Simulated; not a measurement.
# Nudged elastic band run: CH$_{4}$OS$_{2}$

Input file:

```yaml
crystal:
  periodic: [false, false, false]
  atoms:
    - { symbol: O, position_ang: [-0.837189, 0.885453, -0.724848] }
    - { symbol: C, position_ang: [0.433707, 0.772973, -0.159035] }
    - { symbol: S, position_ang: [0.559617, -0.432592, 1.226922] }
    - { symbol: S, position_ang: [0.381748, -2.266101, 0.229183] }
    - { symbol: H, position_ang: [-1.472116, 1.168084, -0.054359] }
    - { symbol: H, position_ang: [0.788373, 1.720634, 0.285523] }
    - { symbol: H, position_ang: [1.11821, 0.466575, -0.958259] }
    - { symbol: H, position_ang: [-0.972341, -2.315025, 0.154882] }
basis:
  gaussian: { orbitals: def2-SVPD }
hamiltonian:
  xc: b3lyp
  dispersion: d4
neb:
  order_check: false
  images: 5
  f_tol: 0.03
  max_iterations: 60
  final_atoms:
    - { symbol: O, position_ang: [-1.0723685, 0.99475511, -1.52534434] }
    - { symbol: C, position_ang: [1.01758565, 0.75098151, 0.53913886] }
    - { symbol: S, position_ang: [1.14411484, -0.77025591, 1.05099734] }
    - { symbol: S, position_ang: [-0.45663898, -1.85380605, 0.07873298] }
    - { symbol: H, position_ang: [-1.88587737, 1.35178563, -1.14412073] }
    - { symbol: H, position_ang: [1.82515047, 1.33709087, 1.01307283] }
    - { symbol: H, position_ang: [-0.38218202, 1.14643155, -0.8366651] }
    - { symbol: H, position_ang: [-0.18977509, -2.95698171, 0.82419715] }
  initial_path:
    images:
      - { positions_ang: [[-0.837189, 0.885453, -0.724848], [0.433707, 0.772973, -0.159035], [0.559617, -0.432592, 1.226922], [0.381748, -2.266101, 0.229183], [-1.472116, 1.168084, -0.054359], [0.788373, 1.720634, 0.285523], [1.11821, 0.466575, -0.958259], [-0.972341, -2.315025, 0.154882]] }
      - { positions_ang: [[-0.76589513, 0.89685116, -0.73412743], [0.4685711, 0.76715091, -0.11628013], [0.49740417, -0.44631817, 1.26770641], [0.41870539, -2.26214879, 0.27743589], [-1.41577878, 1.22209068, -0.10394128], [0.8188106, 1.70377594, 0.34494195], [0.89369423, 0.46374228, -1.0594697], [-0.91550257, -2.345143, 0.12374329]] }
      - { positions_ang: [[-0.69460127, 0.90824932, -0.74340685], [0.5034352, 0.76132882, -0.07352526], [0.43519135, -0.46004435, 1.30849082], [0.45566278, -2.25819658, 0.32568878], [-1.35944157, 1.27609735, -0.15352355], [0.8492482, 1.68691788, 0.40436089], [0.66917845, 0.46090955, -1.1606804], [-0.85866414, -2.375261, 0.09260457]] }
      - { positions_ang: [[-0.6233074, 0.91964748, -0.75268628], [0.5382993, 0.75550673, -0.0307704], [0.37297852, -0.47377052, 1.34927523], [0.49262017, -2.25424437, 0.37394167], [-1.30310435, 1.33010403, -0.20310583], [0.8796858, 1.67005982, 0.46377984], [0.44466268, 0.45807683, -1.26189109], [-0.80182571, -2.40537899, 0.06146586]] }
      - { positions_ang: [[-0.77299443, 0.94468336, -1.01023897], [0.69806141, 0.75399832, 0.15919936], [0.63002396, -0.57259899, 1.24984927], [0.17620045, -2.12076493, 0.27553877], [-1.49736203, 1.33733123, -0.51677746], [1.19484069, 1.55907017, 0.6468775], [0.16904778, 0.6875284, -1.1201491], [-0.59780884, -2.58924657, 0.31570962]] }
      - { positions_ang: [[-0.92268147, 0.96971924, -1.26779165], [0.85782353, 0.75248992, 0.34916911], [0.8870694, -0.67142745, 1.15042331], [-0.14021926, -1.98728549, 0.17713588], [-1.6916197, 1.34455843, -0.83044909], [1.50999558, 1.44808052, 0.82997516], [-0.10656712, 0.91697998, -0.9784071], [-0.39379196, -2.77311414, 0.56995339]] }
      - { positions_ang: [[-1.0723685, 0.99475511, -1.52534434], [1.01758565, 0.75098151, 0.53913886], [1.14411484, -0.77025591, 1.05099734], [-0.45663898, -1.85380605, 0.07873298], [-1.88587737, 1.35178563, -1.14412073], [1.82515047, 1.33709087, 1.01307283], [-0.38218202, 1.14643155, -0.8366651], [-0.18977509, -2.95698171, 0.82419715]] }
```

Command:

```bash
$ dft run input.yaml --threads 2 --pin off --max-ram 3072MiB --backend cpu --events-out ev --progress --plain --runs-dir out
```

Output, in part (warnings, iteration lines):

```
NEB end point (image 0): max|allowed force component| = 1.445e-2 eV/Å (the criterion of neb.relax_end_points is 1.000e-2)
WARN: NEB end point (image 6): max|allowed force component| = 2.666e-1 eV/Å (the criterion of neb.relax_end_points is 1.000e-2). That is over neb.f_tol: it is no minimum, so the barrier can be far off. Relax it first
NEB iter   1: max|band force component| = 3.387e1 eV/Å  barrier→ = 12.2280 eV  barrier← = 9.8707 eV  Δτ_max = 0.1984 Å  (216 SCF iters)
NEB iter   2: max|band force component| = 8.625e0 eV/Å  barrier→ = 5.1020 eV  barrier← = 2.7447 eV  Δτ_max = 0.1985 Å  (186 SCF iters)
NEB iter   3: max|band force component| = 4.134e0 eV/Å  barrier→ = 3.7979 eV  barrier← = 1.4407 eV  Δτ_max = 0.1938 Å  (182 SCF iters)
NEB iter   4: max|band force component| = 4.075e0 eV/Å  barrier→ = 3.0763 eV  barrier← = 0.7191 eV  Δτ_max = 0.1960 Å  (181 SCF iters)
NEB iter   5: max|band force component| = 1.829e0 eV/Å  barrier→ = 3.5278 eV  barrier← = 1.1706 eV  Δτ_max = 0.1974 Å  (182 SCF iters)
NEB iter   6: max|band force component| = 1.568e0 eV/Å  barrier→ = 3.4042 eV  barrier← = 1.0470 eV  Δτ_max = 0.2000 Å  (189 SCF iters)
NEB iter   7: max|band force component| = 2.708e0 eV/Å  barrier→ = 3.3250 eV  barrier← = 0.9677 eV  Δτ_max = 0.1018 Å  (184 SCF iters)
NEB iter   8: max|band force component| = 1.858e0 eV/Å  barrier→ = 3.2534 eV  barrier← = 0.8961 eV  Δτ_max = 0.1029 Å  (196 SCF iters)
NEB iter   9: max|band force component| = 1.292e0 eV/Å  barrier→ = 3.0937 eV  barrier← = 0.7364 eV  Δτ_max = 0.1006 Å  (181 SCF iters)
NEB iter  10: max|band force component| = 1.057e0 eV/Å  barrier→ = 2.9157 eV  barrier← = 0.5584 eV  Δτ_max = 0.1016 Å  (174 SCF iters)
NEB iter  11: max|band force component| = 2.254e0 eV/Å  barrier→ = 2.8390 eV  barrier← = 0.4817 eV  Δτ_max = 0.0502 Å  (170 SCF iters)
NEB iter  12: max|band force component| = 6.919e-1 eV/Å  barrier→ = 2.7202 eV  barrier← = 0.3630 eV  Δτ_max = 0.1009 Å  (170 SCF iters)
NEB iter  13: max|band force component| = 5.356e-1 eV/Å  barrier→ = 2.6364 eV  barrier← = 0.2791 eV  Δτ_max = 0.1014 Å  (181 SCF iters)
NEB iter  14: max|band force component| = 2.855e-1 eV/Å  barrier→ = 2.5961 eV  barrier← = 0.2388 eV  CI = image 3  Δτ_max = 0.0997 Å  (170 SCF iters)
NEB iter  15: max|band force component| = 5.049e-1 eV/Å  barrier→ = 2.6248 eV  barrier← = 0.2675 eV  CI = image 3  Δτ_max = 0.0499 Å  (173 SCF iters)
NEB iter  16: max|band force component| = 4.769e-1 eV/Å  barrier→ = 2.6301 eV  barrier← = 0.2729 eV  CI = image 3  Δτ_max = 0.0501 Å  (172 SCF iters)
NEB iter  17: max|band force component| = 8.610e-1 eV/Å  barrier→ = 2.6607 eV  barrier← = 0.3034 eV  CI = image 3  Δτ_max = 0.0251 Å  (171 SCF iters)
NEB iter  18: max|band force component| = 6.864e-1 eV/Å  barrier→ = 2.6857 eV  barrier← = 0.3285 eV  CI = image 3  Δτ_max = 0.0505 Å  (171 SCF iters)
NEB iter  19: max|band force component| = 7.242e-1 eV/Å  barrier→ = 2.7515 eV  barrier← = 0.3942 eV  CI = image 3  Δτ_max = 0.1010 Å  (168 SCF iters)
NEB iter  20: max|band force component| = 1.454e0 eV/Å  barrier→ = 2.8527 eV  barrier← = 0.4954 eV  CI = image 3  Δτ_max = 0.0503 Å  (171 SCF iters)
NEB iter  21: max|band force component| = 7.782e-1 eV/Å  barrier→ = 2.8952 eV  barrier← = 0.5379 eV  CI = image 3  Δτ_max = 0.1013 Å  (169 SCF iters)
NEB iter  22: max|band force component| = 6.605e-1 eV/Å  barrier→ = 3.0036 eV  barrier← = 0.6463 eV  CI = image 3  Δτ_max = 0.2000 Å  (166 SCF iters)
NEB iter  23: max|band force component| = 1.867e0 eV/Å  barrier→ = 3.2183 eV  barrier← = 0.8610 eV  CI = image 3  Δτ_max = 0.0992 Å  (185 SCF iters)
NEB iter  24: max|band force component| = 1.334e0 eV/Å  barrier→ = 3.1953 eV  barrier← = 0.8380 eV  CI = image 3  Δτ_max = 0.0997 Å  (173 SCF iters)
NEB iter  25: max|band force component| = 4.953e-1 eV/Å  barrier→ = 3.1492 eV  barrier← = 0.7920 eV  CI = image 3  Δτ_max = 0.1802 Å  (173 SCF iters)
NEB iter  26: max|band force component| = 2.253e-1 eV/Å  barrier→ = 3.1330 eV  barrier← = 0.7757 eV  CI = image 3  Δτ_max = 0.2000 Å  (170 SCF iters)
NEB iter  27: max|band force component| = 2.181e0 eV/Å  barrier→ = 3.1266 eV  barrier← = 0.7693 eV  CI = image 3  Δτ_max = 0.1029 Å  (176 SCF iters)
NEB iter  28: max|band force component| = 3.170e-1 eV/Å  barrier→ = 3.1233 eV  barrier← = 0.7661 eV  CI = image 3  Δτ_max = 0.1240 Å  (180 SCF iters)
NEB iter  29: max|band force component| = 1.606e-1 eV/Å  barrier→ = 3.1207 eV  barrier← = 0.7634 eV  CI = image 3  Δτ_max = 0.1112 Å  (174 SCF iters)
NEB iter  30: max|band force component| = 1.325e0 eV/Å  barrier→ = 3.1196 eV  barrier← = 0.7623 eV  CI = image 3  Δτ_max = 0.0561 Å  (171 SCF iters)
NEB iter  31: max|band force component| = 2.125e-1 eV/Å  barrier→ = 3.1187 eV  barrier← = 0.7614 eV  CI = image 3  Δτ_max = 0.1118 Å  (168 SCF iters)
NEB iter  32: max|band force component| = 4.317e-1 eV/Å  barrier→ = 3.1178 eV  barrier← = 0.7605 eV  CI = image 3  Δτ_max = 0.0568 Å  (172 SCF iters)
NEB iter  33: max|band force component| = 1.907e-1 eV/Å  barrier→ = 3.1173 eV  barrier← = 0.7600 eV  CI = image 3  Δτ_max = 0.0561 Å  (166 SCF iters)
NEB iter  34: max|band force component| = 1.533e-1 eV/Å  barrier→ = 3.1171 eV  barrier← = 0.7598 eV  CI = image 3  Δτ_max = 0.0560 Å  (172 SCF iters)
NEB iter  35: max|band force component| = 8.284e-2 eV/Å  barrier→ = 3.1169 eV  barrier← = 0.7596 eV  CI = image 3  Δτ_max = 0.0561 Å  (170 SCF iters)
NEB iter  36: max|band force component| = 7.385e-1 eV/Å  barrier→ = 3.1168 eV  barrier← = 0.7596 eV  CI = image 3  Δτ_max = 0.0280 Å  (170 SCF iters)
NEB iter  37: max|band force component| = 1.991e-1 eV/Å  barrier→ = 3.1168 eV  barrier← = 0.7595 eV  CI = image 3  Δτ_max = 0.0558 Å  (173 SCF iters)
NEB iter  38: max|band force component| = 2.021e-1 eV/Å  barrier→ = 3.1167 eV  barrier← = 0.7594 eV  CI = image 3  Δτ_max = 0.0280 Å  (169 SCF iters)
NEB iter  39: max|band force component| = 1.241e-1 eV/Å  barrier→ = 3.1167 eV  barrier← = 0.7594 eV  CI = image 3  Δτ_max = 0.0279 Å  (175 SCF iters)
NEB iter  40: max|band force component| = 4.276e-1 eV/Å  barrier→ = 3.1167 eV  barrier← = 0.7594 eV  CI = image 3  Δτ_max = 0.0140 Å  (174 SCF iters)
NEB iter  41: max|band force component| = 8.959e-2 eV/Å  barrier→ = 3.1166 eV  barrier← = 0.7594 eV  CI = image 3  Δτ_max = 0.0279 Å  (175 SCF iters)
NEB iter  42: max|band force component| = 7.618e-2 eV/Å  barrier→ = 3.1166 eV  barrier← = 0.7594 eV  CI = image 3  Δτ_max = 0.0280 Å  (168 SCF iters)
NEB iter  43: max|band force component| = 7.840e-2 eV/Å  barrier→ = 3.1166 eV  barrier← = 0.7594 eV  CI = image 3  Δτ_max = 0.0140 Å  (159 SCF iters)
NEB iter  44: max|band force component| = 7.056e-2 eV/Å  barrier→ = 3.1166 eV  barrier← = 0.7593 eV  CI = image 3  Δτ_max = 0.0140 Å  (170 SCF iters)
NEB iter  45: max|band force component| = 8.104e-2 eV/Å  barrier→ = 3.1166 eV  barrier← = 0.7593 eV  CI = image 3  Δτ_max = 0.0140 Å  (168 SCF iters)
NEB iter  46: max|band force component| = 9.480e-2 eV/Å  barrier→ = 3.1166 eV  barrier← = 0.7593 eV  CI = image 3  Δτ_max = 0.0280 Å  (166 SCF iters)
NEB iter  47: max|band force component| = 9.825e-2 eV/Å  barrier→ = 3.1166 eV  barrier← = 0.7593 eV  CI = image 3  Δτ_max = 0.0278 Å  (167 SCF iters)
NEB iter  48: max|band force component| = 2.007e-1 eV/Å  barrier→ = 3.1166 eV  barrier← = 0.7593 eV  CI = image 3  Δτ_max = 0.0140 Å  (163 SCF iters)
NEB iter  49: max|band force component| = 1.301e-1 eV/Å  barrier→ = 3.1166 eV  barrier← = 0.7593 eV  CI = image 3  Δτ_max = 0.0280 Å  (167 SCF iters)
NEB iter  50: max|band force component| = 9.553e-2 eV/Å  barrier→ = 3.1166 eV  barrier← = 0.7593 eV  CI = image 3  Δτ_max = 0.0279 Å  (151 SCF iters)
NEB iter  51: max|band force component| = 1.760e-1 eV/Å  barrier→ = 3.1166 eV  barrier← = 0.7593 eV  CI = image 3  Δτ_max = 0.0140 Å  (148 SCF iters)
NEB iter  52: max|band force component| = 1.202e-1 eV/Å  barrier→ = 3.1166 eV  barrier← = 0.7593 eV  CI = image 3  Δτ_max = 0.0140 Å  (146 SCF iters)
NEB iter  53: max|band force component| = 1.964e-1 eV/Å  barrier→ = 3.1166 eV  barrier← = 0.7593 eV  CI = image 3  Δτ_max = 0.0070 Å  (138 SCF iters)
NEB iter  54: max|band force component| = 9.157e-2 eV/Å  barrier→ = 3.1166 eV  barrier← = 0.7593 eV  CI = image 3  Δτ_max = 0.0140 Å  (139 SCF iters)
NEB iter  55: max|band force component| = 1.034e-1 eV/Å  barrier→ = 3.1166 eV  barrier← = 0.7593 eV  CI = image 3  Δτ_max = 0.0282 Å  (138 SCF iters)
NEB iter  56: max|band force component| = 1.324e-1 eV/Å  barrier→ = 3.1166 eV  barrier← = 0.7593 eV  CI = image 3  Δτ_max = 0.0140 Å  (136 SCF iters)
NEB iter  57: max|band force component| = 1.072e-1 eV/Å  barrier→ = 3.1166 eV  barrier← = 0.7593 eV  CI = image 3  Δτ_max = 0.0279 Å  (138 SCF iters)
NEB iter  58: max|band force component| = 3.281e-1 eV/Å  barrier→ = 3.1166 eV  barrier← = 0.7593 eV  CI = image 3  Δτ_max = 0.0141 Å  (135 SCF iters)
NEB iter  59: max|band force component| = 1.160e-1 eV/Å  barrier→ = 3.1166 eV  barrier← = 0.7593 eV  CI = image 3  Δτ_max = 0.0279 Å  (139 SCF iters)
NEB iter  60: max|band force component| = 1.182e-1 eV/Å  barrier→ = 3.1166 eV  barrier← = 0.7593 eV  CI = image 3  Δτ_max = 0.0557 Å  (140 SCF iters)
Error: NEB band did not converge after 60 iterations: max|band force component| = 1.18e-1 eV/Å (threshold 3.0e-2); raise `neb.max_iterations` in a new run, which can start from the last band evaluated (`neb.initial_path`, with `crystal.atoms` and `neb.final_atoms` set to its first and last images), …
```

The run ended unconverged. The band didn't meet its force threshold, so its energies are provisional: the largest band force was still 0.12 eV/Å, and over the last iterations the top stayed at 3.12 eV. The end points aren't both relaxed to the band's threshold either. The orbitals stay closed-shell, which can raise the energy where a bond breaks towards radicals; this wasn't checked here.

Final band (atoms are numbered from 1 in the order of the input):

```json
{"image": "0", "path coordinate (Å)": "0.00", "energy (kcal/mol)": "0.0", "O1–C2 (Å)": "1.40", "C2–H7 (Å)": "1.10", "O1–H7 (Å)": "2.01"}
{"image": "1", "path coordinate (Å)": "0.73", "energy (kcal/mol)": "2.6", "O1–C2 (Å)": "1.40", "C2–H7 (Å)": "1.10", "O1–H7 (Å)": "2.04"}
{"image": "2", "path coordinate (Å)": "1.45", "energy (kcal/mol)": "25.4", "O1–C2 (Å)": "1.57", "C2–H7 (Å)": "1.06", "O1–H7 (Å)": "1.78"}
{"image": "3", "path coordinate (Å)": "2.18", "energy (kcal/mol)": "71.9", "O1–C2 (Å)": "2.16", "C2–H7 (Å)": "1.22", "O1–H7 (Å)": "1.31"}
{"image": "4", "path coordinate (Å)": "3.51", "energy (kcal/mol)": "54.7", "O1–C2 (Å)": "2.84", "C2–H7 (Å)": "1.89", "O1–H7 (Å)": "0.99"}
{"image": "5", "path coordinate (Å)": "4.86", "energy (kcal/mol)": "56.2", "O1–C2 (Å)": "2.99", "C2–H7 (Å)": "2.02", "O1–H7 (Å)": "0.98"}
{"image": "6", "path coordinate (Å)": "6.20", "energy (kcal/mol)": "54.4", "O1–C2 (Å)": "2.95", "C2–H7 (Å)": "2.00", "O1–H7 (Å)": "0.99"}
```

The run took 13 min on 2 threads of Intel(R) Xeon(R) Platinum 8488C (Sapphire Rapids), on a shared host, peak memory 0.37 GiB.
